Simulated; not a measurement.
**Cl2H2Si: molecular dynamics**

The plan is to follow the molecule's vibrations and see whether its bonds hold. The start is relaxed first. Runs: 166 steps of 0.5 fs under a Langevin thermostat at 400 K; 166 steps of 0.5 fs under a Langevin thermostat at 1000 K; 166 steps of 1 fs at constant energy, with velocities drawn for 500 K. SMILES of the start: Cl[SiH2]Cl.

Method: RKS PBE/def2-SVP.

## Step 1: The system as given

Bond lengths: Si1–H2 1.460 Å, Si1–Cl3 2.130 Å, Si1–H4 1.459 Å, Si1–Cl5 2.128 Å. Angles: H2–Si1–Cl3 109.4°, H2–Si1–H4 109.5°, H2–Si1–Cl5 109.5°, Cl3–Si1–H4 109.5°, Cl3–Si1–Cl5 109.5°, H4–Si1–Cl5 109.5°.

Coordinates:

```xyz
5

Si    0.0000    0.0000    0.0000
H     0.0000    0.0000    1.4600
Cl    2.0086    0.0000   -0.7093
H    -0.6877    1.1914   -0.4862
Cl   -1.0032   -1.7381   -0.7093
```

## Step 2: Relaxing the start

input.yaml

```yaml
crystal:
  periodic: [false, false, false]
  atoms:
    - { symbol: Si, position_ang: [0.0, 0.0, 0.0] }
    - { symbol: H, position_ang: [0.0, 0.0, 1.46] }
    - { symbol: Cl, position_ang: [2.0086, 0.0, -0.7093] }
    - { symbol: H, position_ang: [-0.6877, 1.1914, -0.4862] }
    - { symbol: Cl, position_ang: [-1.0032, -1.7381, -0.7093] }
basis:
  gaussian: { orbitals: def2-SVP }
hamiltonian:
  xc: pbe
relax:
  f_tol: 0.02
  max_steps: 40
output:
  orbitals: {}
```

Started as:

```bash
$ dft run input.yaml --threads 1 --pin off --max-ram 2048MiB --backend cpu --events-out ev --progress --plain --runs-dir out
```

The log of the run, cut to the lines that bear on the results:

```text
Warning: RAYON_NUM_THREADS=1 ignored (pool sized by the plan → 1); use --threads N
[...]
Functional definition: PBE
[...]
702 factors; their error is unknown
[...]
mean field -32932.98572759 eV, -1210.2649027095 hartree, gradient 6.7e-5 eV, S^2 0.000000; 0 other end points of the search recorded, 0 dependent functions left out
[...]
reference -32932.98575312 eV, -1210.2649036478 hartree; 25, 25 occupied and 39, 39 virtual orbitals, 702 factors
relax step   1: F+E_penalty+E_count = -32932.98572759 eV  Δ(F+E_penalty+E_count) = +0.000e0 eV  max|allowed force component| = 1.172e0 eV/Å  Δτ_max = 0.0000 Å  (22 SCF iters, accepted)
[...]
relax step   3: F+E_penalty+E_count = -32933.06954417 eV  Δ(F+E_penalty+E_count) = +1.400e-3 eV  max|allowed force component| = 2.470e-1 eV/Å  Δτ_max = 0.0386 Å  (25 SCF iters, rejected (line search))
[...]
relax step   4: F+E_penalty+E_count = -32933.07560418 eV  Δ(F+E_penalty+E_count) = -4.660e-3 eV  max|allowed force component| = 4.258e-3 eV/Å  Δτ_max = 0.0160 Å  (25 SCF iters, accepted)
702 factors; their error is unknown
mean field -32933.07560418 eV, -1210.2682056130 hartree, gradient 2.4e-5 eV, S^2 0.000000; 1 other end points of the search recorded, 0 dependent functions left out
[...]
reference -32933.07562977 eV, -1210.2682065537 hartree; 25, 25 occupied and 39, 39 virtual orbitals, 702 factors
Total energy: -32933.07562977 eV, -1210.2682065537 hartree
Atom 0 at     0.006345    -0.010270    -0.008110 Å, force     0.002383    -0.004258    -0.002975 eV/Å
Atom 1 at     0.024995    -0.042960     1.486774 Å, force    -0.000420     0.000877     0.002339 eV/Å
Atom 2 at     1.961752     0.003775    -0.690467 Å, force    -0.001523    -0.000136     0.000379 eV/Å
Atom 3 at    -0.691988     1.199348    -0.542156 Å, force    -0.001300     0.002404    -0.000047 eV/Å
Atom 4 at    -0.983404    -1.696593    -0.690840 Å, force     0.000861     0.001114     0.000304 eV/Å
Dipole moment:    -0.102028     0.176712     0.144228 e Å
```

It took 6.8 s on 1 thread of Arm Neoverse V1, shared host; peak memory 0.11 GiB.

Step by step:

```
step  energy from step 1 (eV)  largest force component (eV/Å)
   1                   0.0000                          1.1720
   2                  -0.0852                          0.3330
  3x                  -0.0838                          0.2470
   4                  -0.0899                          0.0043
```

Step 1 is the start. 1 step was tried and not accepted (3; marked x where the table lists them).

After: Bond lengths: Si1–H2 1.495 Å, Si1–Cl3 2.071 Å, Si1–H4 1.495 Å, Si1–Cl5 2.071 Å. Angles: H2–Si1–Cl3 108.5°, H2–Si1–H4 112.4°, H2–Si1–Cl5 108.5°, Cl3–Si1–H4 108.5°, Cl3–Si1–Cl5 110.4°, H4–Si1–Cl5 108.5°.

## Step 3: Run 1

166 steps of 0.5 fs under a Langevin thermostat at 400 K, from the relaxed start.

input.yaml

```yaml
crystal:
  periodic: [false, false, false]
  atoms:
    - { symbol: Si, position_ang: [0.006345, -0.01027, -0.00811] }
    - { symbol: H, position_ang: [0.024995, -0.04296, 1.486774] }
    - { symbol: Cl, position_ang: [1.961752, 0.003775, -0.690467] }
    - { symbol: H, position_ang: [-0.691988, 1.199348, -0.542156] }
    - { symbol: Cl, position_ang: [-0.983404, -1.696593, -0.69084] }
basis:
  gaussian: { orbitals: def2-SVP }
hamiltonian:
  xc: pbe
md:
  timestep: 0.5
  n_steps: 166
  ensemble: nvt_langevin
  temperature: 400.0
  initial_velocities: maxwell_boltzmann
  seed: 360637
  friction: 0.05
```

Started as:

```bash
$ dft run input.yaml --threads 1 --pin off --max-ram 2048MiB --backend cpu --events-out ev --progress --plain --runs-dir out
```

The log of the run, cut to the lines that bear on the results:

```text
Warning: RAYON_NUM_THREADS=1 ignored (pool sized by the plan → 1); use --threads N
[...]
[... 1 set-up line as earlier in the session ...]
[...]
702 factors; their error is unknown
[...]
mean field -32933.07560418 eV, -1210.2682056130 hartree, gradient 4.2e-5 eV, S^2 0.000000; 0 other end points of the search recorded, 0 dependent functions left out
[...]
reference -32933.07562977 eV, -1210.2682065537 hartree; 25, 25 occupied and 39, 39 virtual orbitals, 702 factors
md step     0: t =     0.00 fs  T =   320.0 K  F+E_penalty+E_count = -32933.07560418 eV  E_kin = 0.206816 eV  (22 SCF iters)
[...]
md step    21: t =    10.50 fs  T =   361.3 K  F+E_penalty+E_count = -32932.98293944 eV  E_kin = 0.233502 eV  (24 SCF iters)
[...]
md step    42: t =    21.00 fs  T =   302.4 K  F+E_penalty+E_count = -32932.80853436 eV  E_kin = 0.195453 eV  (26 SCF iters)
[...]
md step    63: t =    31.50 fs  T =   318.0 K  F+E_penalty+E_count = -32932.89771040 eV  E_kin = 0.205545 eV  (26 SCF iters)
[...]
md step    82: t =    41.00 fs  T =   270.6 K  F+E_penalty+E_count = -32932.81828537 eV  E_kin = 0.174902 eV  (27 SCF iters)
md step    83: t =    41.50 fs  T =   308.1 K  F+E_penalty+E_count = -32932.83916864 eV  E_kin = 0.199113 eV  (26 SCF iters)
```

## Step 4: More of the same log: dynamics from the start

Output, continued, cut to the lines that bear on the results:

```text
md step    84: t =    42.00 fs  T =   323.9 K  F+E_penalty+E_count = -32932.86086690 eV  E_kin = 0.209309 eV  (25 SCF iters)
[...]
md step   104: t =    52.00 fs  T =   683.0 K  F+E_penalty+E_count = -32932.91809695 eV  E_kin = 0.441442 eV  (25 SCF iters)
[...]
md step   124: t =    62.00 fs  T =   745.3 K  F+E_penalty+E_count = -32932.74668881 eV  E_kin = 0.481673 eV  (27 SCF iters)
[...]
md step   144: t =    72.00 fs  T =   469.5 K  F+E_penalty+E_count = -32932.75045009 eV  E_kin = 0.303439 eV  (26 SCF iters)
[...]
md step   164: t =    82.00 fs  T =   379.5 K  F+E_penalty+E_count = -32932.65208572 eV  E_kin = 0.245273 eV  (25 SCF iters)
[...]
md step   165: t =    82.50 fs  T =   427.0 K  F+E_penalty+E_count = -32932.66699838 eV  E_kin = 0.275965 eV  (26 SCF iters)
[...]
md step   166: t =    83.00 fs  T =   403.5 K  F+E_penalty+E_count = -32932.68364692 eV  E_kin = 0.260803 eV  (24 SCF iters)
Total energy: -32932.68367282 eV, -1210.2538024015 hartree
Atom 0 at    -0.088555    -0.141807    -0.155207 Å, force    -0.835298    -0.165189    -2.157258 eV/Å
Atom 1 at    -0.554698    -0.271295     1.209396 Å, force     0.323852     0.557484     1.150502 eV/Å
Atom 2 at     1.895011    -0.161275    -0.744368 Å, force     0.167666     0.546384     0.494280 eV/Å
Atom 3 at    -0.921978     0.843081    -1.035051 Å, force     0.751117    -0.225954     0.784651 eV/Å
Atom 4 at    -0.697567    -1.987272    -0.827057 Å, force    -0.407338    -0.712726    -0.272176 eV/Å
Dipole moment:    -0.056288     0.303256     0.213302 e Å
```

Run time: 3.8 min. Hardware: 1 thread of Arm Neoverse V1, shared host; peak memory 0.1 GiB.

## Step 5: What the atoms did

The trajectory, every 12 steps (energies from step 0):

```
time (fs)  T (K)  potential energy change (meV/atom)
      0.0    320                                 0.0
      6.0    468                                13.1
     12.0    242                                29.6
     18.0    332                                45.3
     24.0    300                                36.1
     30.0    324                                32.3
     36.0    429                                37.9
     42.0    324                                42.9
     48.0    690                                31.8
     54.0    731                                44.1
     60.0    529                                64.9
     66.0    826                                60.7
     72.0    470                                65.0
     78.0    429                                78.0
     83.0    404                                78.4
```

time (fs), T (K) and a bar:
```
      0.0        320 ####
      3.5        273 #
      7.0        526 ##############
     11.0        364 ######
     14.5        418 #########
     18.0        332 ####
     21.5        379 #######
     25.5        251 
     29.0        310 ###
     32.5        281 ##
     36.0        429 #########
     39.5        336 ####
     43.5        441 ##########
     47.0        615 ###################
     50.5        608 ###################
     54.0        731 #########################
     57.5        398 ########
     61.5        657 #####################
     65.0        698 ########################
     68.5        822 ##############################
     72.0        470 ###########
     76.0        438 ##########
     79.5        458 ###########
     83.0        404 ########
```

## Step 6: Frames from the trajectory

Positions (Å) and forces (eV/Å):

```xyz
5
time_fs=10.5 T=361 dE=0.0927
Si   -0.028    0.030   -0.057    1.181   -1.111    0.713
H     0.067    0.111    1.424   -0.184   -0.056    0.216
Cl    1.955   -0.061   -0.672   -0.079    0.171   -0.152
H    -0.742    1.132   -0.592   -0.669    1.281   -0.734
Cl   -0.963   -1.694   -0.659   -0.248   -0.285   -0.043
5
time_fs=21.0 T=302 dE=0.2671
Si   -0.011    0.025   -0.078   -0.785    1.521    1.589
H     0.139    0.241    1.470   -0.329   -0.459   -0.949
Cl    1.938   -0.121   -0.660    0.566    0.271   -0.512
H    -0.912    1.251   -0.518    0.935   -0.940   -0.105
Cl   -0.920   -1.706   -0.667   -0.387   -0.393   -0.022
5
time_fs=31.0 T=319 dE=0.1701
Si   -0.003    0.023   -0.078   -1.698    0.085    0.528
H    -0.027    0.031    1.423    0.042    0.163   -0.064
Cl    1.913   -0.155   -0.662    1.149    0.398   -0.459
H    -0.921    1.134   -0.634    0.850   -0.297    0.104
Cl   -0.897   -1.731   -0.683   -0.343   -0.348   -0.110
5
time_fs=41.5 T=308 dE=0.2364
Si   -0.041    0.006   -0.075    0.205   -2.036    0.834
H    -0.211   -0.140    1.413    0.196    0.600   -0.094
Cl    1.898   -0.161   -0.685    0.753    0.394    0.027
H    -0.719    1.018   -0.793   -0.668    1.508   -0.539
Cl   -0.874   -1.764   -0.718   -0.485   -0.466   -0.228
5
time_fs=52.0 T=683 dE=0.1575
Si   -0.095   -0.043   -0.078    0.717    1.114   -0.858
H    -0.196    0.248    1.400   -0.056   -0.403   -0.169
Cl    1.909   -0.159   -0.694   -0.137    0.185    0.377
H    -0.645    1.173   -0.860    0.003   -0.726    0.409
Cl   -0.843   -1.823   -0.779   -0.526   -0.171    0.240
5
time_fs=62.0 T=745 dE=0.3289
Si   -0.109   -0.081   -0.088    0.526    1.208   -0.861
H    -0.287    0.398    1.388    0.061   -0.879   -0.747
Cl    1.899   -0.163   -0.695   -0.038    0.100    0.532
H    -0.603    1.086   -0.972   -0.171   -0.677    0.473
Cl   -0.803   -1.899   -0.838   -0.378    0.248    0.603
5
time_fs=72.5 T=361 dE=0.3388
Si   -0.072   -0.103   -0.103   -0.707   -1.711   -0.608
H    -0.479   -0.012    1.348    0.433    0.196   -0.202
Cl    1.872   -0.153   -0.709    0.944    0.401    0.427
H    -0.735    0.745   -1.072   -0.473    1.074   -0.102
Cl   -0.728   -1.965   -0.852   -0.198    0.041    0.484
5
time_fs=83.0 T=404 dE=0.3920
Si   -0.089   -0.142   -0.155   -0.835   -0.165   -2.157
H    -0.555   -0.271    1.209    0.324    0.557    1.151
Cl    1.895   -0.161   -0.744    0.168    0.546    0.494
H    -0.922    0.843   -1.035    0.751   -0.226    0.785
Cl   -0.698   -1.987   -0.827   -0.407   -0.713   -0.272
```

On run 1: Against a set 400 K the second half averages 562 K with a spread of 154 K. In 83 fs the run doesn't reach equilibrium. No bond forms or breaks.

## Step 7: Run 2

166 steps of 0.5 fs under a Langevin thermostat at 1000 K, from the relaxed start.

input.yaml, as its differences from that of step 3:

```diff
@@ -16,5 +16,5 @@
   ensemble: nvt_langevin
-  temperature: 400.0
+  temperature: 1000.0
   initial_velocities: maxwell_boltzmann
-  seed: 360637
-  friction: 0.05
+  seed: 299176
+  friction: 0.005
```

Started as:

```bash
$ dft run input.yaml --threads 1 --pin off --max-ram 2048MiB --backend cpu --events-out ev --progress --plain --runs-dir out
```

The log of the run, cut to the lines that bear on the results:

```text
Warning: RAYON_NUM_THREADS=1 ignored (pool sized by the plan → 1); use --threads N
[...]
[... 1 set-up line as earlier in the session ...]
[...]
702 factors; their error is unknown
[...]
mean field -32933.07560418 eV, -1210.2682056130 hartree, gradient 4.2e-5 eV, S^2 0.000000; 0 other end points of the search recorded, 0 dependent functions left out
[...]
reference -32933.07562977 eV, -1210.2682065537 hartree; 25, 25 occupied and 39, 39 virtual orbitals, 702 factors
md step     0: t =     0.00 fs  T =   800.0 K  F+E_penalty+E_count = -32933.07560418 eV  E_kin = 0.517040 eV  (22 SCF iters)
[...]
md step    21: t =    10.50 fs  T =   587.4 K  F+E_penalty+E_count = -32932.87719522 eV  E_kin = 0.379654 eV  (27 SCF iters)
[...]
md step    42: t =    21.00 fs  T =   648.8 K  F+E_penalty+E_count = -32932.95060293 eV  E_kin = 0.419287 eV  (26 SCF iters)
[...]
md step    63: t =    31.50 fs  T =   718.1 K  F+E_penalty+E_count = -32932.88436792 eV  E_kin = 0.464098 eV  (27 SCF iters)
[...]
md step    82: t =    41.00 fs  T =   620.8 K  F+E_penalty+E_count = -32932.83762583 eV  E_kin = 0.401219 eV  (24 SCF iters)
md step    83: t =    41.50 fs  T =   618.3 K  F+E_penalty+E_count = -32932.82510272 eV  E_kin = 0.399591 eV  (24 SCF iters)
```

## Step 8: More of the same log: dynamics from the start

Output, continued, cut to the lines that bear on the results:

```text
md step    84: t =    42.00 fs  T =   660.8 K  F+E_penalty+E_count = -32932.81873166 eV  E_kin = 0.427087 eV  (25 SCF iters)
[...]
md step   104: t =    52.00 fs  T =   701.6 K  F+E_penalty+E_count = -32932.91257407 eV  E_kin = 0.453472 eV  (25 SCF iters)
[...]
md step   124: t =    62.00 fs  T =   625.5 K  F+E_penalty+E_count = -32932.91595659 eV  E_kin = 0.404262 eV  (25 SCF iters)
[...]
md step   144: t =    72.00 fs  T =   555.0 K  F+E_penalty+E_count = -32932.92005749 eV  E_kin = 0.358720 eV  (26 SCF iters)
[...]
md step   164: t =    82.00 fs  T =   667.1 K  F+E_penalty+E_count = -32933.00485080 eV  E_kin = 0.431142 eV  (25 SCF iters)
[...]
md step   165: t =    82.50 fs  T =   590.6 K  F+E_penalty+E_count = -32933.00437640 eV  E_kin = 0.381726 eV  (23 SCF iters)
[...]
md step   166: t =    83.00 fs  T =   587.1 K  F+E_penalty+E_count = -32933.00193355 eV  E_kin = 0.379444 eV  (24 SCF iters)
Total energy: -32933.00195920 eV, -1210.2654992101 hartree
Atom 0 at     0.262554     0.000492     0.230725 Å, force     1.164639    -0.337599    -0.383734 eV/Å
Atom 1 at     0.998330    -0.179725     1.550446 Å, force    -0.390239     0.302246    -0.271635 eV/Å
Atom 2 at     1.744916     0.263759    -1.245841 Å, force    -0.298518     0.152922     0.380443 eV/Å
Atom 3 at    -0.709321     1.117981     0.087606 Å, force    -0.106075     0.057219     0.201949 eV/Å
Atom 4 at    -0.600535    -1.814292    -0.212428 Å, force    -0.369807    -0.174789     0.072977 eV/Å
Dipole moment:    -0.134649     0.182423     0.262088 e Å
```

Wall time 3.8 min (1 thread of Arm Neoverse V1, shared host); peak memory 0.1 GiB.

## Step 9: The trajectory

One step in 9; energies are changes from step 0:

```
time (fs)  T (K)  potential energy change (meV/atom)
      0.0    800                                 0.0
      4.5    813                                23.4
      9.0    649                                34.3
     13.5    727                                35.0
     18.0    784                                22.3
     22.5    719                                21.5
     27.0    522                                42.6
     31.5    718                                38.2
     36.0    697                                49.7
     40.5    653                                44.2
     45.0    675                                38.9
     49.5    565                                42.9
     54.0    798                                25.2
     58.5    716                                27.9
     63.0    647                                35.3
     67.5    685                                27.2
     72.0    555                                31.1
     76.5    677                                22.9
     81.0    691                                15.4
     83.0    587                                14.7
```

time (fs), T (K) and a bar:
```
      0.0        800 #########################
      3.5        790 ########################
      7.0        675 ############
     11.0        593 ####
     14.5        854 ##############################
     18.0        784 #######################
     21.5        667 ###########
     25.5        622 #######
     29.0        603 #####
     32.5        673 ############
     36.0        697 ##############
     39.5        703 ###############
     43.5        709 ###############
     47.0        596 ####
     50.5        626 #######
     54.0        798 ########################
     57.5        690 ##############
     61.5        655 ##########
     65.0        596 ####
     68.5        678 ############
     72.0        555 
     76.0        655 ##########
     79.5        626 #######
     83.0        587 ###
```

## Step 10: Frames from the trajectory

Positions (Å) and forces (eV/Å):

```xyz
5
time_fs=10.5 T=587 dE=0.1984
Si   -0.046    0.015    0.047    1.637   -0.588   -0.576
H     0.068    0.034    1.560   -0.256    0.141   -0.427
Cl    1.918    0.013   -0.786   -0.448   -0.080    0.547
H    -0.560    1.125   -0.755   -0.703    0.599    0.228
Cl   -0.942   -1.721   -0.625   -0.231   -0.072    0.228
5
time_fs=21.0 T=649 dE=0.1250
Si   -0.047    0.046    0.047    0.002    0.689   -0.944
H     0.063    0.152    1.533    0.142   -0.164    0.034
Cl    1.870    0.022   -0.877   -0.773    0.264    0.508
H    -0.937    1.251   -0.451    0.763   -0.900    0.208
Cl   -0.912   -1.743   -0.547   -0.134    0.111    0.194
5
time_fs=31.0 T=742 dE=0.1800
Si   -0.027    0.093    0.036   -0.419   -0.922    0.407
H     0.235    0.070    1.512    0.132    0.019   -0.045
Cl    1.812    0.045   -0.933   -0.242    0.543   -0.022
H    -1.086    1.166   -0.173    0.578   -0.090   -0.460
Cl   -0.876   -1.760   -0.482   -0.048    0.449    0.119
5
time_fs=41.5 T=618 dE=0.2505
Si    0.031    0.108    0.060    0.621   -2.917    1.208
H     0.502   -0.048    1.487   -0.399    0.335   -0.083
Cl    1.754    0.094   -0.980    1.054    0.441   -0.852
H    -0.828    1.183   -0.226   -1.141    1.437   -0.428
Cl   -0.835   -1.770   -0.414   -0.135    0.704    0.155
5
time_fs=52.0 T=702 dE=0.1630
Si    0.103    0.054    0.107   -0.825    0.671    0.989
H     0.553    0.098    1.580   -0.395   -0.110   -0.607
Cl    1.737    0.133   -1.040    1.476    0.174   -0.887
H    -0.711    1.312   -0.278    0.086   -0.816    0.302
Cl   -0.783   -1.757   -0.363   -0.342    0.081    0.204
5
time_fs=62.0 T=626 dE=0.1596
Si    0.164    0.004    0.165   -0.886    1.393   -0.708
H     0.381    0.165    1.612    0.553   -0.329    0.449
Cl    1.757    0.170   -1.128    0.445    0.111    0.184
H    -0.767    1.185   -0.159    0.276   -0.553   -0.036
Cl   -0.727   -1.760   -0.321   -0.388   -0.622    0.112
5
time_fs=72.5 T=573 dE=0.1503
Si    0.211   -0.002    0.211    0.908   -0.388   -0.240
H     0.619   -0.051    1.669    0.164    0.172   -0.378
Cl    1.763    0.212   -1.194   -0.128    0.188    0.611
H    -0.812    0.963   -0.110   -0.531    0.979   -0.003
Cl   -0.654   -1.775   -0.271   -0.412   -0.951    0.010
5
time_fs=83.0 T=587 dE=0.0737
Si    0.263    0.001    0.231    1.165   -0.338   -0.384
H     0.998   -0.180    1.550   -0.390    0.302   -0.272
Cl    1.745    0.264   -1.246   -0.298    0.153    0.380
H    -0.709    1.118    0.088   -0.106    0.057    0.202
Cl   -0.601   -1.814   -0.212   -0.370   -0.175    0.073
```

Reading of run 2. Against a set 1000 K the second half averages 661 K with a spread of 65 K; 31 meV/atom has gone into potential energy, and a thermostat that acts over some 200 fs has not made it up in 83 fs. The bonds all hold.

(Continued in part 2 of 2.)
